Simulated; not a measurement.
Born–Oppenheimer molecular dynamics of C₄H₇N (12 atoms, charge 0, multiplicity 1). It starts at the highest image of a converged band. Of that band: The profile has 2 maxima (images 2, 7) with wells between them (image 5): this band takes more than one step, which may be the mechanism or a detour left from its start path. Neighbouring images differ by up to 2.8 eV, so the band resolves the path poorly. A vibrational analysis at the climbing image gives one clearly imaginary mode, 1897i cm⁻¹: a first-order saddle point.

Level of theory: RKS PBE-D4/6-31G* in the program.

```
ensemble                      : NVE (velocity Verlet)
time step                     : 0.5 fs
steps asked                   : 200
starting velocities drawn for : 300 K
seed                          : 6787
```

First frame:

```xyz
12
Properties=species:S:1:pos:R:3
C -0.812 1.924 -0.594
N -0.732 0.979 0.343
C -0.019 -0.265 0.366
C -0.173 -1.072 1.433
C 0.846 -0.550 -0.828
H -1.560 1.811 0.523
H -0.213 1.790 -1.537
H 0.341 -2.034 1.498
H -0.821 -0.776 2.264
H 1.600 0.244 -0.977
H 0.247 -0.600 -1.756
H 1.373 -1.508 -0.702
```

Q: How far do the bonds stretch over the last three quarters of this one trajectory? (Pairs bonded in most of those frames.)

A: 
```tsv
bond	mean (Å)	spread (Å)	shortest	longest
C1–N2	1.308	0.074	1.16	1.44
C1–H6	1.204	0.179	0.92	1.51
C1–H7	1.223	0.200	0.88	1.57
N2–C3	1.431	0.066	1.32	1.56
C3–C4	1.357	0.030	1.30	1.42
C3–C5	1.517	0.044	1.44	1.60
C4–H8	1.095	0.005	1.09	1.10
C4–H9	1.094	0.005	1.08	1.10
C5–H10	1.109	0.024	1.07	1.15
C5–H11	1.109	0.016	1.07	1.14
C5–H12	1.104	0.017	1.07	1.14
```

Mean temperature of the second half: 1465 K. The conserved energy stayed within 2.6 meV per atom of its start (net change 0.33 meV per atom), so there is no drift, though single steps change it by up to 25 meV in the whole system, a sign of fast motions only just resolved. The system heated up, since it started high on the potential surface and ran downhill. A run of 0.1 ps of so small a system gives no equilibrium averages. The orbitals stay closed-shell, which can raise the energy where a bond breaks towards radicals; this wasn't checked here.

The run took 5.2 min on 2 threads of Arm Neoverse V2, with other jobs on the host, peak memory 0.17 GiB.
